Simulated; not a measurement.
Cost and difference from CCSD(T) for formaldehyde (multiplicity 1, 74 basis functions): one start relaxed (with any descent from a saddle) and its vibrations computed at each level with the program in def2-TZVP; correlated levels with the program's default frozen cores. Costs are ratios of processor time on one shared machine, given to one figure, and levels within a factor of 2 count as equal; they include the program's searches for a lower electronic state, finite-difference vibrations and, for the cheapest levels, a share of start-up time. The cheapest run took about 9 core-seconds; the ratios of the correlated levels grow steeply with the size of the molecule.

End geometry at CCSD(T) (restricted):

```xyz
4

C     -0.0105     0.0023    -0.0001
O      1.1727    -0.2479     0.0054
H     -0.7753    -0.7962    -0.0109
H     -0.3868     1.0420     0.0055
```
Charge 0, spin multiplicity 1.

```csv
level,relative cost,geometry steps
HF,1,8
CAM-B3LYP,2,7
MP2,2,7
CCSD(T),10,7
```

**Question.** Which is the cheapest level within 0.005 Å (largest bond difference) and 30 cm⁻¹ (mean over modes) of CCSD(T) here?

**Answer.** MP2, at 2 times the cheapest cost against 10 for CCSD(T).

```
level      relative cost  geometry steps  largest bond-length difference (Å)  mean absolute wavenumber difference, modes matched by rank (cm⁻¹)
---------  -------------  --------------  ----------------------------------  -----------------------------------------------------------------
HF                     1               8                               0.032                                                                152
CAM-B3LYP              2               7                               0.015                                                                 22
MP2                    2               7                               0.003                                                                 22
CCSD(T)               10               7                  zero by definition                                                 zero by definition
```

CCSD(T) is a level with limits of its own, so these are differences from it and not errors.
